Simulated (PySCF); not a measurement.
# Multinuclear NMR of Oxalyl fluoride

Geometry:
```csv
atom,x (Å),y (Å),z (Å)
O1,-1.360,-0.865,-0.660
C2,-0.756,-0.026,-0.096
F3,-1.306,1.022,0.480
C4,0.763,0.016,0.082
O5,1.368,0.847,0.657
F6,1.315,-1.024,-0.507
```

How the numbers were obtained: J couplings at B3LYP/pcJ-1, coordinates at the PBE0-D3(BJ)/def2-SVP level, shielding tensors at PBE0/pcSseg-1 (GIAO), in PySCF 2.14 (gas phase, non-relativistic, one averaged value for each set of equivalent atoms, single conformer).

(1) Where does 19F resonate?

(2) What are the 17O shifts?

Answers

(1) 
```
atoms           environment  σ (ppm)  δ (ppm)
F3/F6  fluorine bonded to C    148.4     20.9
```

Shieldings were converted by a linear fit to measured shifts: 19F: δ = 160.63 − 0.942σ +14.9 on sp3 carbon (rms 6.9 ppm, 221 shifts, 7.7 ppm with the 5 outliers that the fit left out vs CFCl3, solution or neat liquid). A few per cent of atoms miss by over 2 rms, more outside the fitted compound classes. Couplings are scaled by factors fitted to measured values: 1J(C,F) × 0.77 (rms 7.3 Hz), 2J(C,F) × 1.09 (rms 1.9 Hz, 5.0 with 1 outliers); all others are unscaled and can be 10–30 % off.

Couplings (the largest are listed; each averaged over equivalent pairs): 1J(C2,F3) = -338.3 Hz, 2J(C2,F6) = 113.0 Hz, 2J(O1,F3) = 76.4 Hz, 3J(F3,F6) = 115.3 Hz, 3J(O1,F6) = -5.3 Hz.

On a 300 MHz spectrometer 19F resonates near 282.3 MHz, so 1 ppm is 282.3 Hz.

(2) 
```json
{"atoms": "O1/O5", "environment": "carbonyl oxygen", "σ (ppm)": "-137.2", "δ (ppm)": "386.4"}
```

Shieldings were converted by a linear fit to measured shifts: 17O (scatter 13.4 ppm rms, 14.2 ppm with the 1 outlier that the fit left out vs liquid water, solution or neat liquid). Occasional misses reach two or three times the rms, and more in compound classes unlike the fitted ones. Couplings are scaled by factors fitted to measured values: 1J(C,F) × 0.77 (rms 7.3 Hz), 2J(C,F) × 1.09 (rms 1.9 Hz, 5.0 with 1 outliers); all others are unscaled and can be 10–30 % off.

Couplings (the largest are listed; each averaged over equivalent pairs; quadrupolar broadening usually hides them): 1J(O1,C2) = 23.4 Hz, 2J(O1,F3) = 76.4 Hz, 2J(O1,C4) = -6.8 Hz, 3J(O1,O5) = 10.1 Hz, 3J(O1,F6) = -5.3 Hz.

On a 500 MHz spectrometer 17O resonates near 67.8 MHz, so 1 ppm is 67.8 Hz.

Wall-clock times with 6 atoms in the input: PBE0/pcSseg-1 NMR shielding, 6.5 s; B3LYP/pcJ-1 indirect spin-spin coupling, 14 s. They ran on one thread of Arm Neoverse V1. This isn't a like-for-like benchmark. The hosts were shared, so the times are rough.
